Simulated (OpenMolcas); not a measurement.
**doublet [CH4]+, step by step**

We compute the energy (ROHF/STO-3G), then a single-point energy (CASSCF(3,3)/STO-3G), then the energy (CASPT2(3,3)/STO-3G), then the energy (SC-NEVPT2(3,3)/STO-3G), then the energy (MRCI(3,3)/STO-3G) of doublet [CH4]+. 

The results are computed with OpenMolcas 26.06.

1 further run of the same task is left out (set aside as unsound or not needed).

**1. Starting point**

The species is [CH4]+ (5 atoms), meant as a doublet with charge +1. As SMILES of the parent species, `C`. The coordinates come from a PBE0-D4/def2-TZVP relaxation. That shape belongs to the parent species and isn't relaxed for this state.

Bond lengths: C1–H2 1.090 Å, C1–H3 1.090 Å, C1–H4 1.090 Å, C1–H5 1.090 Å. Angles: H2–C1–H3 109.5°, H2–C1–H4 109.5°, H2–C1–H5 109.5°, H3–C1–H4 109.5°, H3–C1–H5 109.5°, H4–C1–H5 109.5°.

**2. The energy at ROHF/STO-3G (run 1)**

Contents of mol.xyz:

```xyz
5

C      0.000000     0.000000     0.000000
H      0.159000    -0.243200     1.050200
H     -1.006700     0.395200    -0.132900
H      0.119700    -0.899500    -0.603300
H      0.728100     0.747400    -0.313900
```

Contents of step1.inp:

```
&GATEWAY
BasLib
$CurrDir
Coord
mol.xyz
Basis
STO-3G
Group
NoSym
&SEWARD
&SCF
UHF
Charge
1
Spin
2
Scramble
0.25
PrOrbitals
1 1
&RASSCF
FileOrb
$Project.UnaOrb
Spin
2
Nactel
1 0 0
Inactive
4
Ras2
1
OutOrbitals
Canonical
OrbListing
Nothing
```

The basis set STO-3G is read from a file made from the Basis Set Exchange's data (not shown).

Launch:

```console
export MOLCAS_MEM=1860
pymolcas step1.inp > step1.log
```

What it wrote:

```text
--- Start Module: gateway ---
[...]
--- Stop Module: gateway /rc=_RC_ALL_IS_WELL_ ---
[...]
      Basis functions            9
[...]
--- Start Module: scf ---
[...]
       Convergence after  22 Iterations
[...]
::    Total SCF energy                                -39.2400219667
[...]
      Total spin, S                                     0.5051070722
[...]
--- Stop Module: scf /rc=_RC_ALL_IS_WELL_ ---
--- Start Module: rasscf ---
[...]
      Number of active orbitals                  1
[...]
      Spin quantum number                      0.5
[...]
      Active orbitals                            1
[...]
      Number of CSFs                             1
[...]
      Number of root(s) required                 1
[...]
      Convergence after  7 iterations
[...]
      printout of CI-coefficients larger than  0.05 for root  1
      energy=     -39.236472
      conf/sym  1     Coeff  Weight
             1  u   1.00000 1.00000
      Natural orbitals and occupation numbers for root  1
      sym 1:   1.000000
      ************************************************************************************************************************
      *                                                    Final results                                                     *
[...]
::    RASSCF root number  1 Total energy:    -39.23647209
[...]
      Total electronic charge=    9.000000
      Total            charge=    1.000000
[...]
      Dipole Moment (debye):
      Origin of the operator (angstrom)=    0.0000   -0.0000    0.0000
                   X=  6.5953E-01               Y=  3.7591E-01               Z=  5.4421E-01           Total=  9.3405E-01
      Center of Charge (angstrom)
[...]
--- Stop Module: rasscf /rc=_RC_ALL_IS_WELL_ ---
[...]
```

Wall time 2.4 s (1 thread of Arm Neoverse V1, shared host); peak memory 0.37 GiB.

**3. The energy at CASSCF(3,3)/STO-3G (run 2)**

mol.xyz is that of step 2.

Contents of step2.inp:

```
&GATEWAY
BASLIB=$CurrDir
COORD=mol.xyz
BASIS=STO-3G
GROUP=NoSym
&SEWARD
&RASSCF
FILEORB=$CurrDir/step1.RasOrb
SPIN=2
NACTEL=3 0 0
INACTIVE=3
RAS2=3
ORBLISTING=Nothing
ORBAPPEAR=Compact
```

The basis set STO-3G is read from a file made from the Basis Set Exchange's data (not shown).

Launch:

```console
export MOLCAS_MEM=1860
pymolcas step2.inp > step2.log
```

What it wrote:

```text
--- Start Module: gateway ---
[...]
--- Stop Module: gateway /rc=_RC_ALL_IS_WELL_ ---
--- Start Module: seward ---
[...]
      Basis functions            9
--- Stop Module: seward /rc=_RC_ALL_IS_WELL_ ---
--- Start Module: rasscf ---
[...]
      Number of active orbitals                  3
[...]
      Spin quantum number                      0.5
[...]
      Active orbitals                            3
[...]
      Number of CSFs                             8
[...]
      Number of root(s) required                 1
[...]
      Convergence after 26 iterations
[...]
      printout of CI-coefficients larger than  0.05 for root  1
      energy=     -39.252007
      conf/sym  111     Coeff  Weight
             1  2u0   0.99524 0.99051
             8  0u2   0.09327 0.00870
      Natural orbitals and occupation numbers for root  1
      sym 1:   1.981809   1.000000   0.018190
      ************************************************************************************************************************
      *                                                    Final results                                                     *
[...]
::    RASSCF root number  1 Total energy:    -39.25200699
[...]
      Total electronic charge=    9.000000
      Total            charge=    1.000000
[...]
      Dipole Moment (debye):
      Origin of the operator (angstrom)=    0.0000   -0.0000    0.0000
                   X=  6.5968E-01               Y=  4.2952E-01               Z=  5.7420E-01           Total=  9.7436E-01
      Center of Charge (angstrom)
[...]
--- Stop Module: rasscf /rc=_RC_ALL_IS_WELL_ ---
[...]
```

It took 2 s on 1 thread of Arm Neoverse V1, shared host; peak memory 0.37 GiB.

**4. The energy at CASPT2(3,3)/STO-3G (run 3)**

mol.xyz is that of step 3.

Contents of step3.inp:

```
&GATEWAY
BasLib=$CurrDir
Coord=mol.xyz
Basis=STO-3G
Group=NoSym
&SEWARD
&RASSCF
FileOrb=$CurrDir/step2.RasOrb
Spin=2
Nactel=3 0 0
Inactive=3
Ras2=3
OrbListing=Nothing
OrbAppear=Compact
&CASPT2
Imaginary=0.1
Frozen=1
```

The basis set STO-3G is read from a file made from the Basis Set Exchange's data (not shown).

Launch:

```console
export MOLCAS_MEM=1860
pymolcas step3.inp > step3.log
```

What it wrote:

```text
--- Start Module: gateway ---
[...]
--- Stop Module: gateway /rc=_RC_ALL_IS_WELL_ ---
[...]
      Basis functions            9
[...]
--- Start Module: rasscf ---
[...]
      Number of active orbitals                  3
[...]
      Spin quantum number                      0.5
[...]
      Active orbitals                            3
[...]
      Number of CSFs                             8
[...]
      Number of root(s) required                 1
[...]
      Convergence after 45 iterations
[...]
      printout of CI-coefficients larger than  0.05 for root  1
      energy=     -39.254328
      conf/sym  111     Coeff  Weight
             1  2u0   0.99532 0.99066
             8  0u2   0.08973 0.00805
      Natural orbitals and occupation numbers for root  1
      sym 1:   1.981790   1.000526   0.017684
      ************************************************************************************************************************
      *                                                    Final results                                                     *
[...]
::    RASSCF root number  1 Total energy:    -39.25432752
[...]
      Total electronic charge=    9.000000
      Total            charge=    1.000000
[...]
      Dipole Moment (debye):
      Origin of the operator (angstrom)=    0.0000   -0.0000    0.0000
                   X=  1.4886E-01               Y= -1.4629E-01               Z=  1.1388E+00           Total=  1.1578E+00
      Center of Charge (angstrom)
[...]
--- Stop Module: rasscf /rc=_RC_ALL_IS_WELL_ ---
[...]
--- Start Module: caspt2 ---
[...]
 ###    WARNING: User changed nr of frozen orbitals.                         ###
 ###############################################################################
[...]
      E2 (Variational):          -0.0356897456
      Total energy:             -39.2900172609
[...]
      Reference weight:           0.98594
[...]
::    CASPT2 Root  1     Total energy:    -39.29001726
[...]
--- Stop Module: caspt2 /rc=_RC_ALL_IS_WELL_ ---
[...]
```

It took 2.5 s on 1 thread of Arm Neoverse V1, shared host; peak memory 0.37 GiB.

**5. The energy at SC-NEVPT2(3,3)/STO-3G (run 4)**

mol.xyz is that of step 4.

Contents of step4.inp:

```
&GATEWAY
 BasLib
 $CurrDir
 Coord
 mol.xyz
 Basis
 STO-3G
 Group
 NoSym

&SEWARD

&RASSCF
 FileOrb
 $CurrDir/step2.RasOrb
 Spin
 2
 Nactel
 3 0 0
 Inactive
 3
 Ras2
 3
 OrbListing
 Nothing
 OrbAppear
 Compact

&CASPT2
 SC-NEVPT2
 Frozen
 1
```

The basis set STO-3G is read from a file made from the Basis Set Exchange's data (not shown).

Launch:

```console
export MOLCAS_MEM=1860
pymolcas step4.inp > step4.log
```

What it wrote:

```text
--- Start Module: gateway ---
[...]
--- Stop Module: gateway /rc=_RC_ALL_IS_WELL_ ---
[...]
      Basis functions            9
[...]
--- Start Module: rasscf ---
[...]
      Number of active orbitals                  3
[...]
      Spin quantum number                      0.5
[...]
      Active orbitals                            3
[...]
      Number of CSFs                             8
[...]
      Number of root(s) required                 1
[...]
      Convergence after 45 iterations
[...]
      printout of CI-coefficients larger than  0.05 for root  1
      energy=     -39.254328
      conf/sym  111     Coeff  Weight
             1  2u0   0.99532 0.99066
             8  0u2   0.08973 0.00805
      Natural orbitals and occupation numbers for root  1
      sym 1:   1.981790   1.000526   0.017684
      ************************************************************************************************************************
      *                                                    Final results                                                     *
[...]
::    RASSCF root number  1 Total energy:    -39.25432752
[...]
      Total electronic charge=    9.000000
      Total            charge=    1.000000
[...]
      Dipole Moment (debye):
      Origin of the operator (angstrom)=    0.0000   -0.0000    0.0000
                   X=  1.4886E-01               Y= -1.4629E-01               Z=  1.1388E+00           Total=  1.1578E+00
      Center of Charge (angstrom)
[...]
--- Stop Module: rasscf /rc=_RC_ALL_IS_WELL_ ---
[...]
--- Start Module: caspt2 ---
[...]
 ###    WARNING: User changed nr of frozen orbitals.                         ###
 ###############################################################################
[...]
      E2 (Variational):          -0.0365764200
[...]
      E2 (Variational):          -0.0361883284
      Total energy:             -39.2905158436
[...]
      Reference weight:           0.98543
[...]
::    SC-NEVPT2 Root  1     Total energy:    -39.29051584
[...]
--- Stop Module: caspt2 /rc=_RC_ALL_IS_WELL_ ---
[...]
```

It took 2.4 s on 1 thread of Arm Neoverse V1, shared host; peak memory 0.37 GiB.

**6. A single-point energy at MRCI(3,3)/STO-3G (run 5)**

mol.xyz is that of step 5.

Contents of step5.input:

```
>>> EXPORT MOLCAS_PRINT=2
&GATEWAY
BasLib = $CurrDir
Coord = mol.xyz
Basis = STO-3G
Group = NoSym
&SEWARD
&RASSCF
FileOrb = $CurrDir/step2.RasOrb
Spin = 2
Nactel = 3 0 0
Inactive = 3
Ras2 = 3
OrbListing = Nothing
OrbAppear = Compact
&MOTRA
LumOrb
Frozen = 1
&GUGA
Electrons = 7
Spin = 2
Inactive = 2
Active = 3
CIAll = 1
&MRCI
SDCI
```

The basis set STO-3G is read from a file made from the Basis Set Exchange's data (not shown).

Launch:

```console
export MOLCAS_MEM=1860
pymolcas step5.input > step5.log
```

What it wrote:

```text
--- Start Module: gateway ---
[...]
--- Stop Module: gateway /rc=_RC_ALL_IS_WELL_ ---
[...]
      Basis functions            9
[...]
      Number of active orbitals                  3
[...]
      Spin quantum number                      0.5
[...]
      Active orbitals                            3
[...]
      Number of CSFs                             8
[...]
      Number of root(s) required                 1
[...]
      Convergence after 45 iterations
[...]
      printout of CI-coefficients larger than  0.05 for root  1
      energy=     -39.254328
      conf/sym  111     Coeff  Weight
             1  2u0   0.99532 0.99066
             8  0u2   0.08973 0.00805
      Natural orbitals and occupation numbers for root  1
      sym 1:   1.981790   1.000526   0.017684
      ************************************************************************************************************************
      *                                                    Final results                                                     *
[...]
::    RASSCF root number  1 Total energy:    -39.25432752
[...]
      Dipole Moment (debye):
      Origin of the operator (angstrom)=    0.0000   -0.0000    0.0000
                   X=  1.4886E-01               Y= -1.4629E-01               Z=  1.1388E+00           Total=  1.1578E+00
      Center of Charge (angstrom)
[...]
      *** WARNING: Default frozen orbitals is overwritten by user input.
      *** Default values:   1
[...]
--- Start Module: guga ---
[...]
--- Stop Module: guga /rc=_RC_ALL_IS_WELL_ ---
--- Start Module: mrci ---
[...]
       (But an ACPF correction will be computed)
       USE THE DEFAULT ACPF G-VALUE GFAC=  0.28571428571428570
[...]
                      CI ENERGY:   -39.30419052
[...]
                ACPF CORRECTION:    -0.00103676
[...]
      Total electronic charge=    9.000000
      Total            charge=    1.000000
[...]
     ACPF CORRECTION:     -0.00103676
[...]
  CI State   1     Total energy:    -39.30419052     QDav:     -0.00146364     QACPF:     -0.00103676
[...]
--- Stop Module: mrci /rc=_RC_ALL_IS_WELL_ ---
[...]
```

Wall time 2.6 s (1 thread of Arm Neoverse V1, shared host); peak memory 0.37 GiB.

**7. Summary of results**

| quantity | value |
| --- | --- |
| run 1, ROHF/STO-3G: total energy | -39.23647 Eh |
| run 2, CASSCF(3,3)/STO-3G | no result (a known fault or a wrong state: its values are left out) |
| run 3, CASPT2(3,3)/STO-3G | no result (a known fault or a wrong state: its values are left out) |
| run 4, SC-NEVPT2(3,3)/STO-3G | no result (a known fault or a wrong state: its values are left out) |
| run 5, MRCI(3,3)/STO-3G | no result (a known fault or a wrong state: its values are left out) |

In words: 4 of the 5 runs ended normally but are set aside, since settings or state are in doubt.
